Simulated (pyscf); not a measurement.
Structures and frequencies: ωB97X-D3(BJ)/def2-SVP in PySCF.

Q: How much does it cost (ΔH, 298 K, ωB97M-D3(BJ)/def2-TZVP) to split F–C(F)(F)–O–SiH₃ at its O–Si bond into •O–C(F)(F)–F + SiH₃•?

A: O–Si to •O–C(F)(F)–F + SiH₃•: 513.2 kJ/mol. The 7 functionals that were run give +479.4 (PBE) to +521.4 kJ/mol (M06-2X). Other isomers of •O–C(F)(F)–F were not searched in full and may lie lower.
